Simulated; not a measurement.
in.yaml

```yaml
crystal:
  periodic: [false, false, false]
  atoms:
    - {symbol: Ge, position_ang: [0.000000, 0.000000, 0.000000]}
    - {symbol: B, position_ang: [0.000000, 0.000000, 1.561000]}
basis:
  gaussian: {orbitals: cc-pVDZ}
magnetization: {spin_polarized: true, initial_magnetization: 1}
correlation: {method: ccsdt, electrons: outside_noble_gas}
```

```sh
$ dft run in.yaml --threads 1 --pin off --events-out ev --progress --plain --max-ram 2393MiB
```

The program prints:

```
768 factors; integrals over basis functions are off by at most 1.6e-7 eV
mean field evaluation 1: about -57136.5060 eV, gradient 4.8e0 eV
mean field evaluation 2: about -57136.5900 eV, gradient 4.9e0 eV
mean field evaluation 4: about -57136.9924 eV, gradient 1.4e0 eV
mean field evaluation 8: about -57137.0756 eV, gradient 4.5e-1 eV
mean field evaluation 16: about -57137.5576 eV, gradient 1.3e-2 eV
mean field evaluation 32: about -57137.4731 eV, gradient 2.5e-1 eV
mean field evaluation 64: about -57137.0458 eV, gradient 1.0e-3 eV
mean field evaluation 96: about -57137.5533 eV, gradient 2.2e-1 eV
mean field evaluation 128: about -57137.6822 eV, gradient 1.7e-6 eV
mean field evaluation 160: about -57135.6734 eV, gradient 1.1e1 eV
...
cycle  13  -4.87192985 eV  change    4.0e-5 eV  update   2.0e-4
cycle  14  -4.87190056 eV  change    2.9e-5 eV  update   1.1e-4
cycle  15  -4.87180059 eV  change    1.0e-4 eV  update   5.4e-5
cycle  16  -4.87186908 eV  change   -6.8e-5 eV  update   2.6e-5
cycle  17  -4.87187961 eV  change   -1.1e-5 eV  update   1.4e-5
cycle  18  -4.87187367 eV  change    5.9e-6 eV  update   7.8e-6
cycle  19  -4.87187522 eV  change   -1.6e-6 eV  update   4.0e-6
cycle  20  -4.87187143 eV  change    3.8e-6 eV  update   2.3e-6
cycle  21  -4.87187208 eV  change   -6.5e-7 eV  update   1.3e-6
cycle  22  -4.87187184 eV  change    2.4e-7 eV  update   6.8e-7
Total energy: -57141.91764461 eV, -2099.9267412564 hartree
```

Ran on 1 thread of Arm Neoverse V2, shared host: 26 s wall, 0.12 GiB peak host memory.
